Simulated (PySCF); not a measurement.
# C3H4N2 (imidazole): HF/cc-pVTZ (sfX2C, density fitting with cc-pvtz-jkfit)

What is the electrostatic solvation energy at fixed shape (C-PCM, acetonitrile) of C3H4N2 (imidazole) at HF/cc-pVTZ (sfX2C, density fitting with cc-pvtz-jkfit)? The job is set up through a Python script.

The results are computed with PySCF 2.14.0.

## (1) Starting point

C3H4N2: 9 atoms, total charge 0, spin state singlet. As SMILES, `c1c[nH]cn1`. Geometry: relaxed at PBE0-D4/def2-TZVP.

Bond lengths: C1–C2 1.365 Å, C2–N3 1.369 Å, N3–C4 1.355 Å, C1–N5 1.368 Å, C4–N5 1.307 Å, C1–H6 1.079 Å, C2–H7 1.077 Å, N3–H8 1.004 Å, C4–H9 1.080 Å. Some angles: C1–C2–N3 105.1°, C2–C1–N5 110.6°, C2–N3–C4 107.4°, N3–C4–N5 111.6°, C1–N5–C4 105.4°, C1–C2–H7 132.5°, N3–C2–H7 122.4°, C2–C1–H6 127.8°, N5–C1–H6 121.6°, C2–N3–H8 126.2°.

## (2) The charge distribution at HF/cc-pVTZ (sfX2C, density fitting with cc-pvtz-jkfit)

run.py

```python
import numpy
from pyscf import gto, scf, lo

molecule = gto.Mole()
molecule.atom = '''
C
C 1 1.365305
N 2 1.368629 1 105.06607
C 3 1.355261 2 107.35053 1 -0.00015
N 4 1.306562 3 111.60521 2 -5e-05
H 1 1.078895 2 127.84913 3 -179.99945
H 2 1.077091 1 132.54739 6 -0.00103
H 3 1.004409 4 126.41978 5 179.99949
H 4 1.079825 5 125.93693 1 -179.99883
'''
molecule.spin = 0
molecule.basis = 'cc-pvtz'
molecule.verbose = 3
molecule.max_memory = 1860
molecule.build()

calc0 = molecule.RHF()
calc0 = calc0.sfx2c1e()
calc0 = calc0.density_fit(auxbasis='cc-pvtz-jkfit')
calc0.kernel()

etot = calc0.e_tot
print('E(%s) = %.9f' % ('HF', etot))
calc0.analyze()
quad = calc0.quad_moment()
occ = calc0.mo_coeff[:, calc0.mo_occ > 0]
iaos = lo.vec_lowdin(lo.iao.iao(molecule, occ), calc0.get_ovlp())
c = iaos.T @ calc0.get_ovlp() @ occ
pop_iao, q_iao = scf.hf.mulliken_pop(lo.iao.reference_mol(molecule), (c * calc0.mo_occ[calc0.mo_occ > 0]) @ c.T, numpy.eye(c.shape[0]), verbose=0)
print('IAO charges', numpy.round(q_iao, 4))
```

Run with:

```
$ OMP_NUM_THREADS=1 python run.py
```

What it wrote:

```text
converged SCF energy = -224.992360957636
[... 19 lines left out ...]
MO #18  energy= -0.319440554052754 occ= 2
[... 20 lines left out ...]
MO #39  energy= 0.617165340215761  occ= 0
[... 20 lines left out ...]
MO #60  energy= 1.19347652292586   occ= 0
[... 20 lines left out ...]
MO #81  energy= 1.82450548461977   occ= 0
[... 20 lines left out ...]
MO #102 energy= 2.98304152024979   occ= 0
[... 20 lines left out ...]
MO #123 energy= 3.46553716922212   occ= 0
[... 20 lines left out ...]
MO #144 energy= 4.10832078551007   occ= 0
[... 20 lines left out ...]
MO #165 energy= 4.92265624967861   occ= 0
[... 20 lines left out ...]
MO #186 energy= 5.76791005096426   occ= 0
[... 30 lines left out ...]
Dipole moment(X, Y, Z, Debye):  3.82396, -0.00004,  0.32557
[... 2 lines left out ...]
IAO charges [-0.0727 -0.1152 -0.2992  0.1082 -0.3824  0.1507  0.1573  0.2957  0.1576]
```

Wall time 4.8 s (1 thread of Arm Neoverse V2, shared host); peak memory 0.29 GiB.

Atomic charges (e):

| atom | Mulliken | IAO |
| --- | --- | --- |
| C1 | -0.124 | -0.073 |
| C2 | -0.181 | -0.115 |
| N3 | -0.096 | -0.299 |
| C4 | -0.016 | +0.108 |
| N5 | -0.268 | -0.382 |
| H6 | +0.163 | +0.151 |
| H7 | +0.173 | +0.157 |
| H8 | +0.191 | +0.296 |
| H9 | +0.160 | +0.158 |

## (3) The charge distribution at HF/cc-pVTZ (sfX2C, density fitting with cc-pvtz-jkfit, C-PCM acetonitrile)

run.py

```python
# c1c[nH]cn1
import numpy
from pyscf import gto, scf, lo, solvent

mol = gto.M(
    atom='''
C
C 1 1.365305
N 2 1.368629 1 105.06607
C 3 1.355261 2 107.35053 1 -0.00015
N 4 1.306562 3 111.60521 2 -5e-05
H 1 1.078895 2 127.84913 3 -179.99945
H 2 1.077091 1 132.54739 6 -0.00103
H 3 1.004409 4 126.41978 5 179.99949
H 4 1.079825 5 125.93693 1 -179.99883
''',
    max_memory=1860,
    basis='cc-pvtz',
    verbose=3,
    spin=0,
)

calc0 = mol.RHF()
calc0 = calc0.x2c()
calc0 = calc0.density_fit(auxbasis='cc-pvtz-jkfit')
calc0 = calc0.PCM()
calc0.with_solvent.method = 'C-PCM'
calc0.with_solvent.eps = 35.688  # acetonitrile
calc0.conv_tol = 1e-10
calc0.damp = 0.2
calc0.diis_start_cycle = 5
calc0.DIIS = scf.EDIIS
calc0.kernel()

e_final = calc0.e_tot
print('Final energy', e_final)
calc0.analyze()
quad = calc0.quad_moment()
occ = calc0.mo_coeff[:, calc0.mo_occ > 0]
iaos = lo.vec_lowdin(lo.iao.iao(mol, occ), calc0.get_ovlp())
c = iaos.T @ calc0.get_ovlp() @ occ
pop_iao, q_iao = scf.hf.mulliken_pop(lo.iao.reference_mol(mol), (c * calc0.mo_occ[calc0.mo_occ > 0]) @ c.T, numpy.eye(c.shape[0]), verbose=0)
print('IAO charges', numpy.round(q_iao, 4))
```

Run with:

```
$ OMP_NUM_THREADS=1 python run.py
```

What it wrote:

```text
WARN: PCM is an experimental feature. It is still in testing.
Features and APIs may be changed in the future.

[... 20 lines left out ...]
MO #18  energy= -0.321806703213083 occ= 2
[... 20 lines left out ...]
MO #39  energy= 0.621771851468082  occ= 0
[... 20 lines left out ...]
MO #60  energy= 1.1982435102201    occ= 0
[... 20 lines left out ...]
MO #81  energy= 1.82629045562241   occ= 0
[... 20 lines left out ...]
MO #102 energy= 2.98740182204474   occ= 0
[... 20 lines left out ...]
MO #123 energy= 3.46751838199163   occ= 0
[... 20 lines left out ...]
MO #144 energy= 4.11881972190203   occ= 0
[... 20 lines left out ...]
MO #165 energy= 4.92463808570824   occ= 0
[... 20 lines left out ...]
MO #186 energy= 5.76933201533297   occ= 0
[... 30 lines left out ...]
Dipole moment(X, Y, Z, Debye):  5.15732, -0.00005,  0.46947
[... 2 lines left out ...]
IAO charges [-0.1016 -0.1101 -0.2906  0.1114 -0.4475  0.156   0.1768  0.3286  0.1771]
```

Run time: 4.1 min. Hardware: 1 thread of Arm Neoverse V2, shared host; peak memory 0.64 GiB.

Atomic charges (e):

| atom | Mulliken | IAO |
| --- | --- | --- |
| C1 | -0.171 | -0.102 |
| C2 | -0.193 | -0.110 |
| N3 | -0.086 | -0.291 |
| C4 | -0.012 | +0.111 |
| N5 | -0.356 | -0.448 |
| H6 | +0.185 | +0.156 |
| H7 | +0.206 | +0.177 |
| H8 | +0.237 | +0.329 |
| H9 | +0.189 | +0.177 |

## (4) Results

At HF/cc-pVTZ (sfX2C, density fitting with cc-pvtz-jkfit):

| quantity | value |
| --- | --- |
| gas phase: total energy | -224.99236 Eh |
| gas phase: dipole moment | 3.84 D |
| gas phase: HOMO energy | -8.69 eV |
| gas phase: LUMO energy | 3.50 eV |
| gas phase: HOMO–LUMO gap | 12.19 eV |
| C-PCM, acetonitrile: total energy | -225.00819 Eh |
| C-PCM, acetonitrile: dipole moment | 5.18 D |
| C-PCM, acetonitrile: HOMO energy | -8.76 eV |
| C-PCM, acetonitrile: LUMO energy | 4.30 eV |
| C-PCM, acetonitrile: HOMO–LUMO gap | 13.06 eV |
| C-PCM, acetonitrile: solvent term in the energy | -51.6 kJ/mol |
| energy change from gas to solvent at fixed shape | -0.431 eV |

What this shows: The solvent model (C-PCM, acetonitrile) lowers the energy by 0.43 eV (−9.9 kcal/mol) at the same shape. It holds the electrostatic part alone, without cavity or dispersion terms.
